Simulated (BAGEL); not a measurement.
# NaF (SMILES [F][Na]) at HF/6-31G(d) (density fitting with qzvpp-jkfit, spherical functions)

Aim: the vertical ionisation energy of NaF at HF/6-31G* (density fitting with qzvpp-jkfit, spherical functions), from 2 runs. 

The calculation is run with BAGEL 1.2.2.

1 further run of the same task is left out (set aside as unsound or not needed).

## Step 1: The system as given

NaF: 2 atoms, total charge 0, spin state singlet. As SMILES, `[F][Na]`. The shape is that of a PBE0-D4/def2-TZVP optimisation.

Bond lengths: F1–Na2 1.922 Å.

## Step 2: The energy at HF/6-31G(d) (density fitting with qzvpp-jkfit, spherical functions)

input.json reads:

```json
{ "bagel": [

{
  "title": "molecule",
  "basis": "6-31gs.json",
  "df_basis": "qzvpp-jkfit",
  "angstrom": "true",
  "geometry": [
    { "atom": "F", "xyz": [   -0.804100,    0.240100,   -0.422400 ] },
    { "atom": "Na", "xyz": [    0.833600,   -0.300300,    0.426500 ] }
  ]
},
{ "title": "hf" },
{ "title": "print", "file": "orbitals.molden", "orbitals": "true" }

]}
```

The basis set 6-31G* is read from a file made from the Basis Set Exchange's data (not shown).

Launch:

```bash
$ BAGEL_NUM_THREADS=1 BAGEL input.json > input.out
```

Output:

```text
* using 1 threads per process

  ===============================================================
  ===============================================================

  *** Geometry ***

  { "atom" : "F", "xyz" : [     -1.519529,      0.453723,     -0.798220 ] },
  { "atom" : "Na", "xyz" : [      1.575276,     -0.567485,      0.805968 ] },

  Number of auxiliary basis functions:      189

  Since a DF basis is specified, we compute 2- and 3-index integrals:
    o Being stored without compression. Storage requirement is 0.002 GB

  Number of basis functions:       32
  Number of electrons      :       20

    * METHOD: MOLECULE                             0.02

  *** RHF ***

  === Nuclear Repulsion ===
    27.2549436056

      * DIIS with orbital gradients will be used.

  === RHF iteration (6-31gs.json) ===
      0       -261.12441610          0.04368013           0.00
      1       -261.20912158          0.03422120           0.00
      2       -261.30019940          0.00084166           0.00
      3       -261.30032256          0.00021356           0.00
      4       -261.30033235          0.00003830           0.00
      5       -261.30033278          0.00000868           0.00
      6       -261.30033281          0.00000205           0.00
      7       -261.30033281          0.00000041           0.00
      8       -261.30033281          0.00000009           0.00
      9       -261.30033281          0.00000004           0.00
     10       -261.30033281          0.00000000           0.00
    * SCF iteration converged.

    * Permanent dipole moment:
           (   -2.677921,     0.883647,    -1.388097) a.u.

    * METHOD: HF                                   0.06

    * METHOD: PRINT                                0.00

  ===============================================================
```

It took 0.24 s on 1 thread of Arm Neoverse V2, shared host.

## Step 3: The doublet cation

input.json reads:

```json
{ "bagel" : [

{
  "title" : "molecule",
  "basis" : "6-31gs.json",
  "df_basis" : "qzvpp-jkfit",
  "angstrom" : true,
  "geometry" : [
    { "atom" : "F", "xyz" : [      -0.804100,       0.240100,      -0.422400 ] },
    { "atom" : "Na", "xyz" : [       0.833600,      -0.300300,       0.426500 ] }
  ]
},

{
  "title" : "uhf",
  "charge" : 1,
  "nopen" : 1
},

{
  "title" : "print",
  "file" : "orbitals.molden",
  "orbitals" : true
}

]}
```

The basis set 6-31G* is read from a file made from the Basis Set Exchange's data (not shown).

Launch:

```bash
$ BAGEL_NUM_THREADS=1 BAGEL input.json > input.out
```

Output:

```text
* using 1 threads per process

  ===============================================================
  ===============================================================

  *** Geometry ***

  { "atom" : "F", "xyz" : [     -1.519529,      0.453723,     -0.798220 ] },
  { "atom" : "Na", "xyz" : [      1.575276,     -0.567485,      0.805968 ] },

  Number of auxiliary basis functions:      189

  Since a DF basis is specified, we compute 2- and 3-index integrals:
    o Being stored without compression. Storage requirement is 0.002 GB

  Number of basis functions:       32
  Number of electrons      :       20

    * METHOD: MOLECULE                             0.02

  *** Open-shell HF ***

  === Nuclear Repulsion ===
    27.2549436056

      * DIIS with orbital gradients will be used.

  === UHF iteration (6-31gs.json) ===
      0       -261.00792920          0.01529822           0.00
      1       -261.01669982          0.00443434           0.00
      2       -261.01757676          0.00190003           0.00
      3       -261.01770105          0.00038614           0.00
      4       -261.01773343          0.00005678           0.00
      5       -261.01773567          0.00000494           0.00
      6       -261.01773579          0.00000105           0.00
      7       -261.01773580          0.00000034           0.00
      8       -261.01773580          0.00000003           0.00
      9       -261.01773580          0.00000001           0.00
    * SCF iteration converged.

    * S^2 (UHF) is 0.7529

    * Permanent dipole moment:
           (   -1.267384,     0.418205,    -0.656947) a.u.

    * METHOD: UHF                                  0.07

    * METHOD: PRINT                                0.00

  ===============================================================
```

Wall time 0.26 s (1 thread of Arm Neoverse V2, shared host).

## Step 4: Outcome

Level: HF/6-31G* (density fitting with qzvpp-jkfit, spherical functions).

| quantity | value |
| --- | --- |
| singlet NaF: total energy | -261.30033 Eh |
| singlet NaF: dipole moment | 7.99 D |
| singlet NaF: HOMO energy | -10.88 eV |
| singlet NaF: LUMO energy | -0.17 eV |
| singlet NaF: HOMO–LUMO gap | 10.71 eV |
| doublet cation: total energy | -261.01774 Eh |
| doublet cation: ⟨S²⟩ | 0.753 |
| vertical ionisation energy (to the doublet cation) | 7.690 eV |

What this shows: Removing an electron at fixed nuclei costs 7.69 eV (742 kJ/mol). −ε(HOMO) before ionisation, 10.88 eV, is 3.19 eV above this ionisation energy.
